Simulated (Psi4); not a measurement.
# BPH6 (SMILES [BH3-][PH3+]): HF/3-21G

What is the vertical electron affinity of BPH6 at HF/3-21G? 

The calculation is run with Psi4 1.11.

1 further run of the same task is left out (set aside as unsound or not needed). Runs told in other sessions of the task aren't counted.

## Step 1: The structure to begin with

BPH6 has 8 atoms, charge 0, and is taken as a singlet. As SMILES, `[BH3-][PH3+]`. The coordinates come from a PBE0-D4/def2-TZVP relaxation.

Bond lengths: B1–P2 1.910 Å, B1–H3 1.209 Å, B1–H4 1.209 Å, B1–H5 1.209 Å, P2–H6 1.408 Å, P2–H7 1.409 Å, P2–H8 1.408 Å. Some angles: B1–P2–H6 118.0°, B1–P2–H7 118.1°, B1–P2–H8 118.0°, P2–B1–H3 103.8°, P2–B1–H4 103.8°, P2–B1–H5 103.8°, H6–P2–H7 99.7°, H6–P2–H8 99.7°, H7–P2–H8 99.7°, H3–B1–H4 114.5°.

## Step 2: Energy and forces at HF/3-21G

Contents of job.py:

```python
import psi4

psi4.set_memory('1600 MB')
psi4.set_num_threads(1)
psi4.core.set_output_file('output.dat', False)

mol = psi4.geometry("""
B     -0.556100     0.227200    -0.914000
P      0.433900    -0.181600     0.667700
H     -1.693400     0.343100    -0.520100
H     -0.367800    -0.730200    -1.628000
H     -0.055500     1.254200    -1.309900
H      0.418800     0.755700     1.718800
H      1.823100    -0.380300     0.547100
H      0.089200    -1.345200     1.382600
symmetry c1
""")

psi4.set_options({
    'puream': True,
    'e_convergence': 1e-09,
    'd_convergence': 1e-08,
    'scf_type': 'pk',
})

e, wfn = psi4.gradient('hf/3-21G', molecule=mol, return_wfn=True)
psi4.oeprop(wfn, 'MULLIKEN_CHARGES', 'WIBERG_LOWDIN_INDICES', 'DIPOLE')
print('gradient / Eh bohr^-1')
print(e.np.round(6))
print(f'energy = {wfn.energy():.10f} Eh')
```

Run with:

```console
$ python job.py
```

output.dat:

```text
[...]
  Running in c1 symmetry.
[...]
  Nuclear repulsion =   59.544517156228110
[...]
  Multiplicity = 1
[...]
  Nalpha       = 13
  Nbeta        = 13
[...]
    Number of basis functions: 34
[...]
   @RHF iter   1:  -366.88700266639944   -4.24057e-01   7.52491e-03 DIIS/ADIIS
[...]
   @RHF iter   9:  -366.94802466576346   -1.42677e-11   9.15707e-09 DIIS
[...]
    Orbital Energies [Eh]
    ---------------------
    Doubly Occupied:
       1A    -79.442934     2A     -7.521778     3A     -7.488858
       4A     -5.406012     5A     -5.406012     6A     -5.405999
       7A     -0.946701     8A     -0.699933     9A     -0.589135
      10A     -0.589109    11A     -0.443976    12A     -0.431624
      13A     -0.431606
[...]
  @RHF Final Energy:  -366.94802466576346
   => Energetics <=
    Nuclear Repulsion Energy =             59.5445171562281104
    One-Electron Energy =                -623.3777284704588055
    Two-Electron Energy =                 196.8851866484672257
    Total Energy =                       -366.9480246657634552
[...]
  -Total Gradient:
     Atom            X                  Y                   Z
    ------   -----------------  -----------------  -----------------
       1        0.015424486055    -0.006405672956     0.024634795536
       2       -0.023002701824     0.009539758685    -0.036714199644
       3       -0.001340579503    -0.000364696945     0.003604833990
       4        0.002090935007    -0.003133251773     0.000718580956
       5        0.002920444909     0.002005755979     0.001549014778
       6        0.001307673803    -0.000590015699     0.002033731701
       7        0.001279962973    -0.000539456146     0.002101535694
       8        0.001319778578    -0.000512421145     0.002071706994
[...]
 Multipole Moments:
 ------------------------------------------------------------------------------------
     Multipole            Electronic (a.u.)      Nuclear  (a.u.)        Total (a.u.)
 ------------------------------------------------------------------------------------
 L = 1.  Multiply by 2.5417464519 to convert [e a0] to [Debye]
 Dipole X            :          1.1980416           -0.2562415            0.9418001
 Dipole Y            :         -0.4951221            0.1061634           -0.3889588
 Dipole Z            :          1.9130406           -0.4084037            1.5046368
 Magnitude           :                                                    1.8171979
[...]
  Mulliken Charges: (a.u.)
   Center  Symbol    Alpha    Beta     Spin     Total
       1     B     2.68634  2.68634  0.00000 -0.37267
       2     P     7.30062  7.30062  0.00000  0.39876
       3     H     0.50917  0.50917  0.00000 -0.01835
       4     H     0.50914  0.50914  0.00000 -0.01829
       5     H     0.50917  0.50917  0.00000 -0.01834
       6     H     0.49518  0.49518  0.00000  0.00964
       7     H     0.49519  0.49519  0.00000  0.00962
       8     H     0.49519  0.49519  0.00000  0.00963
   Total alpha = 13.00000, Total beta = 13.00000, Total charge = -0.00000
[...]
```

The script printed:

```text
gradient / Eh bohr^-1
[[ 0.015424 -0.006406  0.024635]
 [-0.023003  0.00954  -0.036714]
 [-0.001341 -0.000365  0.003605]
 [ 0.002091 -0.003133  0.000719]
 [ 0.00292   0.002006  0.001549]
 [ 0.001308 -0.00059   0.002034]
 [ 0.00128  -0.000539  0.002102]
 [ 0.00132  -0.000512  0.002072]]
energy = -366.9480246658 Eh
```

Wall time 1.3 s (1 thread of Intel Xeon 6975P-C (Granite Rapids), shared host); peak memory 0.19 GiB.

## Step 3: The doublet anion

Contents of job.inp:

```
memory 1600 mb

molecule geom {
  -1 2
  B     -0.556100     0.227200    -0.914000
  P      0.433900    -0.181600     0.667700
  H     -1.693400     0.343100    -0.520100
  H     -0.367800    -0.730200    -1.628000
  H     -0.055500     1.254200    -1.309900
  H      0.418800     0.755700     1.718800
  H      1.823100    -0.380300     0.547100
  H      0.089200    -1.345200     1.382600
  symmetry c1
}

set {
  basis         3-21G
  reference     uhf
  puream        true
  e_convergence 1e-09
  d_convergence 1e-08
  scf_type      pk
  maxiter       100
}

result, w = gradient("hf", return_wfn=True)
oeprop(w, "WIBERG_LOWDIN_INDICES", "MULLIKEN_CHARGES", "LOWDIN_CHARGES", title="HF")
print_variables()
```

Run with:

```console
$ psi4 -n 1 job.inp job.out
```

job.out:

```text
[...]
  Running in c1 symmetry.
[...]
  Nuclear repulsion =   59.544517156228110
[...]
  Multiplicity = 2
[...]
  Nalpha       = 14
  Nbeta        = 13
[...]
    Number of basis functions: 34
[...]
   @UHF iter   1:  -366.73525584576186   -2.72310e-01   7.86011e-03 ADIIS/DIIS
[...]
   @UHF iter  27:  -366.80066525206922   -3.24007e-12   5.16143e-09 DIIS
[...]
   @S^2 Observed:                7.633235075E-01
[...]
  @UHF Final Energy:  -366.80066525206922
   => Energetics <=
    Nuclear Repulsion Energy =             59.5445171562281104
    One-Electron Energy =                -629.6851921972529453
    Two-Electron Energy =                 203.3400097889555980
    Total Energy =                       -366.8006652520691659
  UHF NO Occupations:
  HONO-2 :   12  A 1.9991721
  HONO-1 :   13  A 1.9946257
  HONO-0 :   14  A 1.0000000
  LUNO+0 :   15  A 0.0053743
  LUNO+1 :   16  A 0.0008279
[...]
 Multipole Moments:
 ------------------------------------------------------------------------------------
     Multipole            Electronic (a.u.)      Nuclear  (a.u.)        Total (a.u.)
 ------------------------------------------------------------------------------------
 L = 1.  Multiply by 2.5417464519 to convert [e a0] to [Debye]
 Dipole X            :          0.7422820           -0.2562415            0.4860405
 Dipole Y            :         -0.2223388            0.1061634           -0.1161754
 Dipole Z            :          1.2831591           -0.4084037            0.8747554
 Magnitude           :                                                    1.0074369
[...]
  -Total Gradient:
     Atom            X                  Y                   Z
    ------   -----------------  -----------------  -----------------
       1        0.009424879513    -0.007908280399     0.010397624100
       2        0.035757422853    -0.082307610326    -0.020830656560
       3        0.009427838054    -0.002467815631     0.012970250648
       4        0.003126705859     0.000879013909     0.007494005686
       5        0.007087053753    -0.003760414547     0.014085155357
       6        0.003069131729    -0.004147093061     0.001565241875
       7       -0.053775779797     0.038838620116    -0.003300354794
       8       -0.014117251963     0.060873579939    -0.022381266308
[...]
  Mulliken Charges: (a.u.)
   Center  Symbol    Alpha    Beta     Spin     Total
       1     B     2.55200  2.72207 -0.17007 -0.27407
       2     P     7.73557  7.16229  0.57327  0.10214
       3     H     0.56427  0.52978  0.03449 -0.09405
       4     H     0.55725  0.55346  0.00379 -0.11070
       5     H     0.56427  0.52977  0.03450 -0.09405
       6     H     0.50062  0.56964 -0.06903 -0.07026
       7     H     0.76308  0.46645  0.29663 -0.22953
       8     H     0.76295  0.46653  0.29641 -0.22948
   Total alpha = 14.00000, Total beta = 13.00000, Total charge = -1.00000
[...]
```

Run time: 1.3 s. Hardware: 1 thread of Intel Xeon 6975P-C (Granite Rapids), shared host; peak memory 0.19 GiB.

## Step 4: Outcome

At HF/3-21G:

```
                                         quantity          value
                       singlet BPH6: total energy  -366.94802 Eh
                      singlet BPH6: dipole moment         4.62 D
                        singlet BPH6: HOMO energy      -11.74 eV
                        singlet BPH6: LUMO energy        4.50 eV
                      singlet BPH6: HOMO–LUMO gap       16.24 eV
           singlet BPH6: largest force on an atom     2.281 eV/Å
                      doublet anion: total energy  -366.80067 Eh
doublet anion: HOMO energy (highest over α and β)        3.51 eV
 doublet anion: LUMO energy (lowest over α and β)       10.77 eV
                              doublet anion: ⟨S²⟩          0.763
          doublet anion: largest force on an atom     4.737 eV/Å
vertical electron affinity (to the doublet anion)      -4.010 eV
```

**Reading.** The anion lies 4.01 eV (92 kcal/mol) above the neutral: the electron isn't bound at this level, and such a value depends on the basis. Without diffuse functions anions come out too high. Hartree–Fock misses the correlation that binds many anions. The largest force (singlet BPH6) is 2.28 eV/Å: the shape isn't a stationary point for this species at this level. The HOMO (doublet anion) lies at positive energy, 3.51 eV: the electron is unbound at this level or held by a compact basis; values depend on the basis.
